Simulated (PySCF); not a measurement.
**One shape, several levels: doublet NaSH+**

Wanted: a comparison of 4 runs (U-wB97X-V/STO-3G, UB2PLYP/STO-3G, UM06-2X/STO-3G, FCI/STO-3G) of doublet NaSH+. Input form: a Python script.

Program for the calculation: PySCF 2.14.0.

4 further runs of the same task are left out: 4 set aside as unsound or not needed.

### 1 The structure to begin with

The species is NaSH+ (3 atoms), meant as a doublet with charge +1. SMILES of the parent species: `[Na][SH]`. The coordinates come from a PBE0-D4/def2-TZVP relaxation. That shape belongs to the parent species and isn't relaxed for this state.

Bond lengths: Na1–S2 2.475 Å, S2–H3 1.345 Å. Angles: Na1–S2–H3 93.6°.

### 2 The energy at U-wB97X-V/STO-3G (run 1)

Contents of run.py:

```python
from pyscf import gto, dft

molecule = gto.Mole()
molecule.atom = [
    ('Na', (1.522800, -0.206700, 0.802700)),
    ('S', (-0.548100, 0.679300, -0.223400)),
    ('H', (-0.985700, -0.537400, -0.592500)),
]
molecule.spin = 1
molecule.max_memory = 1860
molecule.basis = 'sto-3g'
molecule.charge = 1
molecule.verbose = 3
molecule.build()

ks = dft.UKS(molecule)
ks.xc = 'wb97x-v'
ks.nlcgrids.level = 1
ks.grids.level = 5
ks.conv_tol = 1e-10
ks.kernel()
if not ks.converged:
    ks = ks.newton().run(ks.mo_coeff, ks.mo_occ)

energy = ks.e_tot
print('E(%s) = %.9f' % ('WB97X-V', energy))
```

Command:

```sh
OMP_NUM_THREADS=1 python run.py
```

Log:

```text
WARN: HOMO -0.340746334075242 >= LUMO -0.340746334075245

converged SCF energy = -554.428026754431  <S^2> = 0.75098797  2S+1 = 2.0009877
E(WB97X-V) = -554.428026754
```

It took 8.7 s on 1 thread of Arm Neoverse V2, shared host; peak memory 0.19 GiB.

### 3 A single-point energy at UB2PLYP/STO-3G (run 2)

Contents of input.py:

```python
from pyscf import gto, dft, mp

mol = gto.M(
    atom='''
Na     2.877675    -0.390606     1.516883
S     -1.035759     1.283691    -0.422165
H     -1.862703    -1.015539    -1.119663
''',
    spin=1,
    unit='bohr',
    max_memory=1860,
    verbose=4,
    charge=1,
    basis='sto-3g',
)

mf = dft.UKS(mol, xc='0.53*HF + 0.47*B88, 0.73*LYP')
mf.conv_tol = 1e-10
mf.grids.level = 5
mf.kernel()
if not mf.converged:
    mf = mf.newton().run(mf.mo_coeff, mf.mo_occ)

pt = mp.MP2(mf, frozen=6).run()
etot = mf.e_tot + 0.27 * pt.e_corr
print('PT2 part  %.8f' % (0.27 * pt.e_corr))
print(f'total energy: {etot:.8f} hartree')
```

Command:

```sh
OMP_NUM_THREADS=1 python input.py
```

Log:

```text
PySCF version 2.14.0

[INPUT] num. atoms = 3
[INPUT] num. electrons = 27
[INPUT] charge = 1
[INPUT] spin (= nelec alpha-beta = 2S) = 1
[INPUT] symmetry False subgroup None
[INPUT] Mole.unit = bohr
[INPUT] Symbol           X                Y                Z      unit          X                Y                Z       unit  Magmom
[INPUT]  1 Na     1.522800030434  -0.206699793649   0.802699915232 AA    2.877675000000  -0.390606000000   1.516883000000 Bohr   0.0
[INPUT]  2 S     -0.548100058805   0.679300023063  -0.223400097248 AA   -1.035759000000   1.283691000000  -0.422165000000 Bohr   0.0
[INPUT]  3 H     -0.985699978312  -0.537400095600  -0.592500143510 AA   -1.862703000000  -1.015539000000  -1.119663000000 Bohr   0.0

nuclear repulsion = 45.938957212427
number of shells = 11
number of NR pGTOs = 57
number of NR cGTOs = 19
basis = sto-3g
ecp = {}

[... 36 lines left out ...]
WARN: HOMO -0.31880962529376 >= LUMO -0.318809625293758
[... 38 lines left out ...]
converged SCF energy = -554.234042544215  <S^2> = 0.7518136  2S+1 = 2.0018128
[... 1 line left out ...]
******** <class 'pyscf.mp.ump2.UMP2'> ********
nocc = (np.int64(8), np.int64(7)), nmo = (13, 13)
frozen orbitals 6
E(UMP2) = -554.303313447003  E_corr = -0.0692709027882926
E(SCS-UMP2) = -554.305141608804  E_corr = -0.0710990645886624
E_corr(same-spin) = -0.0138761754891793
E_corr(oppo-spin) = -0.0553947272991133
PT2 part  -0.01870314
total energy: -554.25274569 hartree
```

It took 2.6 s on 1 thread of Arm Neoverse V2, shared host; peak memory 0.19 GiB.

Run 3 isn't shown in full; the table further down has it.

### 4 The energy at FCI/STO-3G (run 4)

Contents of input.py:

```python
from pyscf import gto, scf, mcscf

molecule = gto.Mole()
molecule.atom = [
    ('Na', (1.522800, -0.206700, 0.802700)),
    ('S', (-0.548100, 0.679300, -0.223400)),
    ('H', (-0.985700, -0.537400, -0.592500)),
]
molecule.spin = 1
molecule.verbose = 3
molecule.max_memory = 1860
molecule.basis = 'sto-3g'
molecule.charge = 1
molecule.build()

mf = scf.ROHF(molecule)
mf.conv_tol = 1e-10
mf.kernel()
if not mf.converged:
    mf = mf.newton().run(mf.mo_coeff, mf.mo_occ)

cas = mcscf.CASCI(mf, mf.mo_coeff.shape[-1] - 6, (molecule.nelec[0] - 6, molecule.nelec[1] - 6))  # full CI above the frozen core
cas.fix_spin_(ss=0.75)
cas.kernel()
energy = cas.e_tot
print('E(%s) = %.9f' % ('FCI', energy))
```

Command:

```sh
OMP_NUM_THREADS=1 python input.py
```

Log:

```text
converged SCF energy = -553.534573219587
CASCI E = -553.601793835528  E(CI) = -72.7577932893456  S^2 = 0.7500000
E(FCI) = -553.601793836
```

Run time: 39 s. Hardware: 1 thread of Arm Neoverse V2, shared host; peak memory 0.5 GiB.

### 5 Overview of the runs

| run | level | nlc grid | frozen core orbitals | energy (Eh) | HOMO energy (eV) | LUMO energy (eV) | ⟨S²⟩ | wall time |
| --- | --- | --- | --- | --- | --- | --- | --- | --- |
| 1 | U-wB97X-V/STO-3G | 1 | – | -554.428027 | -12.78 | -3.95 | 0.751 | 8.7 s |
| 2 | UB2PLYP/STO-3G | – | 6 | -554.252746 | -11.45 | -4.26 | 0.752 | 2.6 s |
| 3 | UM06-2X/STO-3G | – | – | -554.524760 | -11.50 | -5.05 | 0.751 | 4.5 s |
| 4 | FCI/STO-3G | – | 6 | -553.601794 | – | – | – | 39 s |

### 6 What came out

| quantity | value |
| --- | --- |
| run 4: total energy | -553.60179 Eh |
| run 4: correlation energy (6 core orbitals frozen) | -67.2 mEh |

In words: Totals of different functionals can't be ranked against each other. In runs 1, 2, 3, 4 the basis is minimal, so the values are rough. All runs together took 55 s, the longest 39 s.
